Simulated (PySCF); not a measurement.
Bonds (- single, = double, # triple, : aromatic): N1#C2, C2-C3, C3-C4, C4-C5, C5-C3. C3 carries H6; C4 carries H7, H8; C5 carries H9, H10. H7, H9 are cis to C2 on the ring; H8, H10 are trans to C2 on the ring.

GIAO shifts from PySCF 2.14 on PBE0-D3(BJ)/def2-TZVP geometries (one conformer, non-relativistic, equivalent nuclei averaged), against TMS at the same level and in the same medium; PCM means IEF-PCM chloroform.

Measured (solution, not stated per compound (mostly CDCl3 or CCl4); Pretsch, Buehlmann, Badertscher, Structure Determination of Organic Compounds, 4th ed. (2009)): C3 -4.5, C4/C5 6.2, H6 1.29 ppm.

Which unscaled values do B97-2/pcSseg-2, gas; WP04/pcSseg-2, PCM; wB97X-D/pcSseg-2, PCM give, and how close are they?

Results:


| atoms | measured | B97-2/pcSseg-2, gas | WP04/pcSseg-2, PCM | wB97X-D/pcSseg-2, PCM |
| --- | --- | --- | --- | --- |
| C3 | -4.5 | -1.7 | 0.9 | -1.6 |
| C4/C5 | 6.2 | 9.8 | 12.6 | 11.0 |
| H6 | 1.29 | 1.05 | 1.40 | 1.30 |

Mean absolute error for $^{13}$C: B97-2/pcSseg-2, gas 3.2, WP04/pcSseg-2, PCM 5.9, wB97X-D/pcSseg-2, PCM 3.8 ppm.

Mean absolute error for $^{1}$H: B97-2/pcSseg-2, gas 0.24, WP04/pcSseg-2, PCM 0.11, wB97X-D/pcSseg-2, PCM 0.01 ppm.

Wall-clock times with 10 atoms in the input: B97-2/pcSseg-2 NMR shielding, 14 s; WP04/pcSseg-2 NMR shielding, 16 s; wB97X-D/pcSseg-2 NMR shielding, 20 s. They ran on one thread of Intel Xeon 6975P-C. Each time covers all that its run computed. The hosts were shared with other jobs.
